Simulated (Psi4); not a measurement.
# CF3 (trifluoromethyl radical) at UB2PLYP/def2-SVPD (density fitting for correlation), part 2 of 2

Psi4 1.11. The steps go on from the part before.

### Step 3. The singlet cation at the same level

Input file job.dat:

```
memory 1.6 GB

molecule {
  1 1
  F
  C 1 r2
  F 2 r3 1 a3
  F 2 r4 3 a4 1 d4

  r2 = 1.312738
  r3 = 1.31262
  a3 = 111.41281
  r4 = 1.312721
  a4 = 111.39411
  d4 = 125.06173
  units angstrom
  symmetry c1
  no_reorient
  no_com
}

set {
  basis                def2-SVPD
  reference            rks
  puream               true
  e_convergence        1e-09
  d_convergence        1e-08
  scf_type             pk
  dft_radial_points    99
  dft_spherical_points 590
  num_frozen_docc      4
}

e_tot, wfn = energy("b2plyp", return_wfn=True)
print_variables()
```

The run is started by

```console
psi4 -n 1 job.dat job.out
```

job.out:

```text
Psi4 1.11 release

   => Loading Basis Set <=

    Name: DEF2-SVPD
    Role: ORBITAL
    Keyword: BASIS

         ---------------------------------------------------------
                                   SCF
                              RKS Reference
                        1 Threads,   1525 MiB Core
         ---------------------------------------------------------

  ==> Geometry <==

    Molecular point group: c1
    Full point group: C1

    Geometry (in Angstrom), charge = 1, multiplicity = 1:

       Center              X                  Y                   Z               Mass
    ------------   -----------------  -----------------  -----------------  -----------------
         F            0.275486498150     0.143151024325    -1.215077239683    18.998403162730
         C            0.275486498150     0.143151024325     0.097660760317    12.000000000000
         F            0.275486498150    -1.078864349314     0.576878551086    18.998403162730
         F           -0.724979092997     0.845294552570     0.576513024084    18.998403162730

  Running in c1 symmetry.

  Rotational constants: A =      0.36476  B =      0.36467  C =      0.18864 [cm^-1]
  Rotational constants: A =  10935.35600  B =  10932.45015  C =   5655.21119 [MHz]
  Nuclear repulsion =  124.596028103580508

  Charge       = 1
  Multiplicity = 1
  Electrons    = 32
  Nalpha       = 16
  Nbeta        = 16

  ==> Algorithm <==

  SCF Algorithm Type is PK.
  DIIS enabled.
  MOM disabled.
  Fractional occupation disabled.
  Guess Type is SAD.
  Energy threshold   = 1.00e-09
  Density threshold  = 1.00e-08
  Integral threshold = 1.00e-12

  ==> Primary Basis <==

  Basis Set: DEF2-SVPD
    Blend: DEF2-SVPD
    Number of shells: 35
    Number of basis functions: 89
    Number of Cartesian functions: 97
    Spherical Harmonics?: true
    Max angular momentum: 2

  ==> DFT Potential <==

   => LibXC <=

    Version 7.1.2

   => Composite Functional: B2PLYP <=

    B2PLYP Double Hybrid Exchange-Correlation Functional

    Deriv               =              1
    GGA                 =           TRUE
    Meta                =          FALSE

    Exchange Hybrid     =           TRUE
    MP2 Hybrid          =           TRUE

   => Exchange Functionals <=

    0.4700     XC_GGA_X_B88

   => Exact (HF) Exchange <=

    0.5300               HF

   => Correlation Functionals <=

    0.7300     XC_GGA_C_LYP

   => MP2 Correlation <=

    0.2700       MP2

   => LibXC Density Thresholds  <==

    XC_GGA_C_LYP:  1.00E-14
    XC_GGA_X_B88:  1.00E-15

   => Molecular Quadrature <=

    Radial Scheme          =       TREUTLER
    Pruning Scheme         =           NONE
    Nuclear Scheme         =       TREUTLER

    Blocking Scheme        =         OCTREE
    BS radius alpha        =              1
    Pruning alpha          =              1
    Radial Points          =             99
    Spherical Points       =            590
    Total Points           =         228067
    Total Blocks           =           1719
    Max Points             =            256
    Max Functions          =             88
    Weights Tolerance      =       1.00E-15

  ==> Integral Setup <==

  Using in-core PK algorithm.
   Calculation information:
      Number of atoms:                   4
      Number of AO shells:              35
      Number of primitives:             59
      Number of atomic orbitals:        97
      Number of basis functions:        89

      Integral cutoff                 1.00e-12
      Number of threads:                 1

  Performing in-core PK
  Using 16044030 doubles for integral storage.
  We computed 196485 shell quartets total.
  Whereas there are 198765 unique shell quartets.

  ==> DiskJK: Disk-Based J/K Matrices <==

    J tasked:                  Yes
    K tasked:                  Yes
    wK tasked:                  No
    Memory [MiB]:              590
    Schwarz Cutoff:          1E-12

  Cached 100.0% of DFT collocation blocks in 0.541 [GiB].

  Minimum eigenvalue in the overlap matrix is 1.2923846500E-03.
  Reciprocal condition number of the overlap matrix is 1.8846373323E-04.
    Using symmetric orthogonalization.

  ==> Pre-Iterations <==

  SCF Guess: Superposition of Atomic Densities via on-the-fly atomic UHF (no occupation information).

   -------------------------
    Irrep   Nso     Nmo
   -------------------------
     A         89      89
   -------------------------
    Total      89      89
   -------------------------

  ==> Iterations <==

                        Total Energy        Delta E     RMS |[F,P]|

   @RKS iter SAD:  -336.58363062551854   -3.36584e+02   0.00000e+00
   @RKS iter   1:  -336.26914617936598    3.14484e-01   6.88624e-03 DIIS/ADIIS
   @RKS iter   2:  -336.18460867713776    8.45375e-02   9.64954e-03 DIIS/ADIIS
   @RKS iter   3:  -336.43286175534377   -2.48253e-01   5.54180e-04 DIIS/ADIIS
   @RKS iter   4:  -336.43372574176260   -8.63986e-04   1.27683e-04 DIIS/ADIIS
   @RKS iter   5:  -336.43380349690460   -7.77551e-05   1.95823e-05 DIIS
   @RKS iter   6:  -336.43380676325734   -3.26635e-06   4.29178e-06 DIIS
   @RKS iter   7:  -336.43380687862009   -1.15363e-07   1.13324e-06 DIIS
   @RKS iter   8:  -336.43380688542129   -6.80120e-09   9.26930e-07 DIIS
   @RKS iter   9:  -336.43380688796151   -2.54022e-09   1.77496e-07 DIIS
   @RKS iter  10:  -336.43380688809196   -1.30456e-10   3.20396e-08 DIIS
   @RKS iter  11:  -336.43380688809856   -6.59384e-12   1.96414e-09 DIIS
  Energy and wave function converged.

  ==> Post-Iterations <==

   Electrons on quadrature grid:
      Ntotal   =   31.9999999576 ; deviation = -4.245e-08

    Orbital Energies [Eh]
    ---------------------

    Doubly Occupied:

       1A    -25.798823     2A    -25.798786     3A    -25.798713
       4A    -11.355517     5A     -1.853702     6A     -1.758031
       7A     -1.757962     8A     -1.158550     9A     -1.063902
      10A     -1.063876    11A     -1.017455    12A     -0.925917
      13A     -0.925900    14A     -0.893308    15A     -0.893272
      16A     -0.876831

    Virtual:

      17A     -0.469994    18A     -0.144670    19A     -0.108946
      20A     -0.108887    21A     -0.077727    22A     -0.038826
      23A     -0.038781    24A     -0.029402    25A      0.001736
      26A      0.001738    27A      0.014545    28A      0.014601
      29A      0.014604    30A      0.099502    31A      0.106472
      32A      0.141817    33A      0.141828    34A      0.193787
      35A      0.211181    36A      0.211201    37A      0.265354
      38A      0.265369    39A      0.355391    40A      0.417300
      41A      0.432492    42A      0.432938    43A      0.432945
      44A      0.490646    45A      0.490672    46A      0.537533
      47A      0.537581    48A      0.539716    49A      0.572914
      50A      0.572931    51A      0.583116    52A      0.600893
      53A      0.600931    54A      0.671908    55A      0.791054
      56A      0.791094    57A      0.857900    58A      1.252378
      59A      1.252380    60A      1.333091    61A      1.447526
      62A      1.447630    63A      1.528526    64A      1.553690
      65A      1.676329    66A      1.676349    67A      1.835002
      68A      1.863576    69A      1.863603    70A      1.912660
      71A      1.912744    72A      1.979062    73A      1.979138
      74A      1.987003    75A      3.047035    76A      3.104251
      77A      3.104282    78A      3.112538    79A      3.120304
      80A      3.121745    81A      3.121765    82A      3.158146
      83A      3.158194    84A      3.249037    85A      3.504563
      86A      3.504704    87A      3.646913    88A      3.775477
      89A      3.775612

    Final Occupation by Irrep:
              A
    DOCC [    16 ]
    NA   [    16 ]
    NB   [    16 ]

  @RKS Final Energy:  -336.43380688809856

   => Energetics <=

    Nuclear Repulsion Energy =            124.5960281035805082
    One-Electron Energy =                -703.7137186738473247
    Two-Electron Energy =                 260.0217593248984258
    DFT Exchange-Correlation Energy =     -17.3378756427301326
    Empirical Dispersion Energy =           0.0000000000000000
    VV10 Nonlocal Energy =                  0.0000000000000000
    Total Energy =                       -336.4338068880985588

Computation Completed

Properties will be evaluated at   0.000000,   0.000000,   0.000000 [a0]

Properties computed using the SCF density matrix

 Multipole Moments:

 ------------------------------------------------------------------------------------
     Multipole            Electronic (a.u.)      Nuclear  (a.u.)        Total (a.u.)
 ------------------------------------------------------------------------------------

 L = 1.  Multiply by 2.5417464519 to convert [e a0] to [Debye]
 Dipole X            :          0.4170392            0.1641494            0.5811886
 Dipole Y            :          0.2165282            0.0852969            0.3018252
 Dipole Z            :          0.1478618            0.0581914            0.2060533
 Magnitude           :                                                    0.6865395

 ------------------------------------------------------------------------------------

	total time  =         22 seconds =       0.37 minutes

   => Loading Basis Set <=

    Name: (DEF2-SVPD AUX)
    Role: RIFIT
    Keyword: DF_BASIS_MP2

	 --------------------------------------------------------
	                          DF-MP2
	      2nd-Order Density-Fitted Moller-Plesset Theory
	              RMP2 Wavefunction,   1 Threads

	 --------------------------------------------------------

   => Auxiliary Basis Set <=

  Basis Set: (DEF2-SVPD AUX)
    Blend: DEF2-SVPD-RI
    Number of shells: 80
    Number of basis functions: 256
    Number of Cartesian functions: 300
    Spherical Harmonics?: true
    Max angular momentum: 3

	 --------------------------------------------------------
	                 NBF =    89, NAUX =   256
	 --------------------------------------------------------
	   CLASS    FOCC     OCC    AOCC    AVIR     VIR    FVIR
	   PAIRS       4      16      12      73      73       0
	 --------------------------------------------------------

	-----------------------------------------------------------
	 ==================> DF-MP2 Energies <====================
	-----------------------------------------------------------
	 Reference Energy          =    -336.4338068880985588 [Eh]
	 Singles Energy            =      -0.0000000000000000 [Eh]
	 Same-Spin Energy          =      -0.2484248482721605 [Eh]
	 Opposite-Spin Energy      =      -0.6344484686574495 [Eh]
	 Correlation Energy        =      -0.8828733169296100 [Eh]
	 Total Energy              =    -337.3166802050281490 [Eh]
	-----------------------------------------------------------
	 ================> DF-SCS-MP2 Energies <==================
	-----------------------------------------------------------
	 SCS Same-Spin Scale       =       0.3333333333333333 [-]
	 SCS Opposite-Spin Scale   =       1.2000000000000000 [-]
	 SCS Same-Spin Energy      =      -0.0828082827573868 [Eh]
	 SCS Opposite-Spin Energy  =      -0.7613381623889394 [Eh]
	 SCS Correlation Energy    =      -0.8441464451463262 [Eh]
	 SCS Total Energy          =    -337.2779533332449091 [Eh]
	-----------------------------------------------------------

    B2PLYP Energy Summary
    ---------------------
    DFT Reference Energy                  =  -336.4338068880985588
    Scaled MP2 Correlation                =    -0.2383757955709947
    @Final double-hybrid DFT total energy =  -336.6721826836695755

	total time  =          0 seconds =       0.00 minutes

  Variable Map:
  ----------------------------------------------------------------------------
  "B2PLYP DOUBLE-HYBRID CORRECTION ENERGY" =>      -0.238375795571
  "B2PLYP TOTAL ENERGY"                    =>    -336.672182683670
  "CURRENT ENERGY"                         =>    -336.672182683670
  "CURRENT REFERENCE ENERGY"               =>    -336.433806888099
  "DD SOLVATION ENERGY"                    =>       0.000000000000
  "DFT FUNCTIONAL TOTAL ENERGY"            =>    -336.433806888099
  "DFT TOTAL ENERGY"                       =>    -336.672182683670
  "DFT VV10 ENERGY"                        =>       0.000000000000
  "DFT XC ENERGY"                          =>     -17.337875642730
  "DOUBLE-HYBRID CORRECTION ENERGY"        =>      -0.238375795571
  "GRID ELECTRONS ALPHA"                   =>      15.999999978777
  "GRID ELECTRONS BETA"                    =>      15.999999978777
  "GRID ELECTRONS TOTAL"                   =>      31.999999957553
  "NUCLEAR REPULSION ENERGY"               =>     124.596028103581
  "ONE-ELECTRON ENERGY"                    =>    -703.713718673847
  "PCM POLARIZATION ENERGY"                =>       0.000000000000
  "PE ENERGY"                              =>       0.000000000000
  "SCF ITERATION ENERGY"                   =>    -336.433806888099
  "SCF ITERATIONS"                         =>      11.000000000000
  "SCF TOTAL ENERGY"                       =>    -336.433806888099
  "TWO-ELECTRON ENERGY"                    =>     260.021759324898
  "XC GRID RADIAL POINTS"                  =>      99.000000000000
  "XC GRID SPHERICAL POINTS"               =>     590.000000000000
  "XC GRID TOTAL POINTS"                   =>  228067.000000000000

  Array Variable Map:
  ----------------------------------------------------------------------------
  "CURRENT DIPOLE"                         =>       0.581188564013 ... 0.206053262255 1 by 3
  "SCF DIPOLE"                             =>       0.581188564013 ... 0.206053262255 1 by 3
  "SCF TOTAL ENERGIES"                     =>    -336.583630625519 ... -336.433806888099 1 by 12

    Psi4 run time: 0:00:22.87
```

It took 27 s on 1 thread of AMD EPYC (Zen 3), shared host; peak memory 0.88 GiB.

### Step 4. Summary of results

The summary covers parts 1 to 2.

Level: UB2PLYP/def2-SVPD (density fitting for correlation), 4 core orbitals frozen.

```
                                                             quantity          value
                                            doublet CF3: total energy  -337.08005 Eh
doublet CF3: HOMO energy (SCF part's orbitals) (highest over α and β)      -10.00 eV
 doublet CF3: LUMO energy (SCF part's orbitals) (lowest over α and β)       -1.03 eV
                                                    doublet CF3: ⟨S²⟩          0.753
                                         singlet cation: total energy  -336.67218 Eh
                    singlet cation: HOMO energy (SCF part's orbitals)      -23.86 eV
                    singlet cation: LUMO energy (SCF part's orbitals)      -12.79 eV
                  singlet cation: HOMO–LUMO gap (SCF part's orbitals)       11.07 eV
                   vertical ionisation energy (to the singlet cation)      11.099 eV
```

What this shows: Removing an electron at fixed nuclei costs 11.10 eV (1071 kJ/mol). 
